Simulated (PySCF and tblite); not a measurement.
The numbers below are computed, except where a source is named.
Molecule: C₅H₁₀O, numbered as in [CH3:1][C@@H:2]1[CH2:3][CH2:4][O:5][CH2:6]1; H named by carrier, a and b as here (phase angle P 216°, Å):

```
C1      -1.726    0.471    0.049
C2      -0.546   -0.492    0.119
C3       0.651    0.123    0.869
C4       1.669    0.437   -0.245
O5       0.991    0.286   -1.473
C6       0.047   -0.741   -1.278
H1a     -1.427    1.387   -0.454
H1b     -2.549    0.024   -0.504
H1c     -2.078    0.717    1.049
H2      -0.867   -1.431    0.577
H3a      1.072   -0.571    1.594
H3b      0.354    1.029    1.395
H4a      2.056    1.456   -0.205
H4b      2.516   -0.265   -0.200
H6a     -0.687   -0.677   -2.080
H6b      0.542   -1.724   -1.315
```

The ring 2–3–4–5–6 is held at Altona–Sundaralingam phase angles P (ν_j = ν_max cos(P + 144°(j − 2)), ν_j about the bond from ring atom j to j + 1, counted from 0) and the rest relaxed at GFN2-xTB. Energies: PBE0/pcSseg-1 + D3(BJ), IEF-PCM dichloromethane. Couplings: B3LYP/6-31G* with H pcJ-1, gas phase, for ¹H. Programs: tblite and PySCF.

One held structure gave ³J(H3a,H4a) = 11.6, ³J(H3b,H4b) = 0.3, ³J(H2,H3b) = 0.1, ³J(H2,H6a) = 0.2, ³J(H3a,H4b) = 10.2, ³J(H3b,H4a) = 6.6, ³J(H2,H3a) = 8.0, ³J(H2,H6b) = 6.3 Hz.

(1) At which phase angle P was it held?
A. 0°
B. 216°
C. 144°
D. 288°
E. 72°

## Answers

(1) D. It lies 0.59 kcal/mol above the lowest point.

The run behind this (16 atoms in its input) took 4 min of wall time on one thread of Arm Neoverse V1, with a peak memory of 0.88 GiB. The host was shared with other jobs.
